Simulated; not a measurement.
Calculation: SC-NEVPT2@CASSCF(2e,2o)/cc-pVTZ // PBE0-D3(BJ)/def2-TZVP run with an electronic-structure code on the closed-shell singlet of NH2+ (the ion's ground state is a triplet).

Input:
```yaml
crystal:
  periodic: [false, false, false]
  atoms:
    - { symbol: N, position_ang: [0.000696, -0.260915, -0.326567] }
    - { symbol: H, position_ang: [0.847891, 0.132721, 0.163281] }
    - { symbol: H, position_ang: [-0.848587, 0.128195, 0.163287] }
basis:
  gaussian: { orbitals: cc-pVTZ }
correlation:
  method: sc_nevpt2
  active_space: { window: { electrons: 2, orbitals: 2 } }
total_charge: 1
```

Output:

```
Functional definition: HF
338 factors; integrals over basis functions are off by at most 4.4e-4 eV
mean field evaluation 1: about -1500.1144 eV, gradient 2.0e1 eV
mean field evaluation 2: about -1500.1139 eV, gradient 2.0e1 eV
mean field evaluation 4: about -1500.8218 eV, gradient 8.3e-1 eV
mean field evaluation 8: about -1500.8243 eV, gradient 2.7e-4 eV
mean field -1500.82433793 eV, -55.1542771236 hartree, gradient 2.0e-6 eV, S^2 0.000000; 0 other end points of the search recorded, 0 dependent functions left out; unrestricted orbitals would lower it
reference -1500.82433793 eV, -55.1542771236 hartree; 4, 4 occupied and 54, 54 virtual orbitals, 338 factors
state -1501.51501658 eV, -55.1796590958 hartree
state -1501.51501658 eV, -55.1796590958 hartree; corrected -1505.16801146 eV, -55.3139041815 hartree
state -1501.35879247 eV, -55.1739179657 hartree
state -1501.35879247 eV, -55.1739179657 hartree; corrected -1505.06821065 eV, -55.3102365697 hartree
state -1501.51501658 eV, -55.1796590958 hartree; corrected -1505.16801146 eV, -55.3139041815 hartree
2 active orbitals were swapped for others, from the solution at -1501.35878683 eV, -55.1739177586 hartree to that at -1501.51468450 eV, -55.1796468920 hartree; typed "places" are swapped only where nearly empty or full, and so, without "given_window_search", are "orbital_numbers", "shells" and a window whose orbitals a file names under [Active]
Total energy: -1505.16801146 eV, -55.3139041815 hartree
```
